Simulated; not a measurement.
System: rock-salt SnTe (cubic form, which distorts at low temperature). Method: r²SCAN+rVV10 (PAW).

Run with plane-wave cutoff 560 eV, 10×10×10 k mesh, Fermi–Dirac smearing 0.01 eV, scalar-relativistic PAW data made under PBE.

Response to compression and expansion:

```json
[
 {"V (Å³/atom)": "29.815", "P (GPa)": "3.26", "direct gap at Γ (eV)": "6.168"},
 {"V (Å³/atom)": "30.449", "P (GPa)": "2.03", "direct gap at Γ (eV)": "6.060"},
 {"V (Å³/atom)": "31.084", "P (GPa)": "0.95", "direct gap at Γ (eV)": "5.953"},
 {"V (Å³/atom)": "31.718", "P (GPa)": "0.00", "direct gap at Γ (eV)": "5.849"},
 {"V (Å³/atom)": "32.352", "P (GPa)": "-0.88", "direct gap at Γ (eV)": "5.747"},
 {"V (Å³/atom)": "32.987", "P (GPa)": "-1.68", "direct gap at Γ (eV)": "5.648"},
 {"V (Å³/atom)": "33.621", "P (GPa)": "-2.40", "direct gap at Γ (eV)": "5.550"}
]
```

The fundamental gap (0.05 eV at the equilibrium volume, with added k points) lies elsewhere than Γ–Γ.

Note: symmetry holds this phase in the static calculation, where it need not be a minimum.

Spin–orbit coupling is not included; it can close the smallest gap of 0.05 eV.
